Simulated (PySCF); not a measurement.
Geometries of 2 isomers of C5H8, from PBE0-D3(BJ)/def2-SVP geometry optimisation, gas phase (PySCF 2.14.0). One conformer each, no zero-point energy, no frequencies.

**Question.** Which is lower in electronic energy at this level?
A.
```xyz
13
angstrom
C      1.928   -0.247    0.577
C      0.734    0.261   -0.116
C      0.073    1.206   -0.716
C     -0.642   -0.108   -0.591
C     -1.795   -0.310    0.368
H      1.666   -0.604    1.586
H      2.349   -1.111    0.037
H      2.706    0.524    0.669
H      0.012    2.231   -1.075
H     -0.721   -0.742   -1.494
H     -1.681    0.324    1.262
H     -2.759   -0.055   -0.103
H     -1.864   -1.359    0.703
```
B.
```xyz
13
angstrom
C      2.800    0.552    0.289
C      1.438    0.065    0.135
C      0.306   -0.351    0.006
C     -1.069   -0.814   -0.148
C     -2.101    0.310   -0.064
H      3.503   -0.022   -0.335
H      2.882    1.610   -0.005
H      3.139    0.470    1.334
H     -1.166   -1.337   -1.115
H     -1.282   -1.574    0.623
H     -3.120   -0.087   -0.187
H     -1.928    1.062   -0.848
H     -2.046    0.822    0.908
```

**Answer.** B. That is 2-pentyne, `CC#CCC`, 13.4 kcal/mol below the other.

```
       SMILES               atoms numbered as above      E (Eh)  relative (kcal/mol)  relative (kJ/mol)  dipole (D)
       CC#CCC      [CH3:1][C:2]#[C:3][CH2:4][CH3:5]  -194.91149                  0.0                0.0        0.09
CC1=C[C@@H]1C  [CH3:1][C:2]1=[CH:3][C@@H:4]1[CH3:5]  -194.89012                 13.4               56.1        0.85
```

As drawn, the lower has a C≡C bond, which the higher lacks; the higher has a three-membered ring and a C=C bond outside aromatic rings, which the lower lacks.

Of two timed runs behind this (PBE0-D3(BJ)/def2-SVP geometry optimisation; inputs of 13 atoms), the shorter took 33 s of wall time and the longer 41 s, on one thread (processor not recorded).
